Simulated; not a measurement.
Input file:

```yaml
crystal:
  periodic: [false, false, false]
  atoms:
    - {symbol: P, position_ang: [0.000000, 0.000000, 0.000000]}
    - {symbol: H, position_ang: [0.000000, 0.000000, 3.193000]}
basis:
  gaussian: {orbitals: pcseg-2}
correlation: {method: fic_mrcisd_q, electrons: valence, active_space: {window: {electrons: 4, orbitals: 4}}}
scf: {lower_state_search: off}
magnetization: {spin_polarized: true, initial_magnetization: 2}
```

```sh
$ dft run in.yaml --threads 1 --pin off --events-out ev --progress --plain --max-ram 2393MiB
```

(1) One thing in this input was set wrong on purpose, beside settings that are merely unusual. What is the gravest fault, and what does the program do?

Results:

(1) Active space on unrestricted orbitals. How the run ends: refused.
```
Error: invalid value for `correlation.active_space`: it starts from restricted Hartree–Fock orbitals; set hamiltonian.xc: hf without magnetization.spin_polarized
```

Timing: the calculation behind this (2 atoms in its input) lasted 0.04 s of wall time on one thread of Intel Xeon at 2.5 GHz. The host was shared with other jobs. The program was a development build.
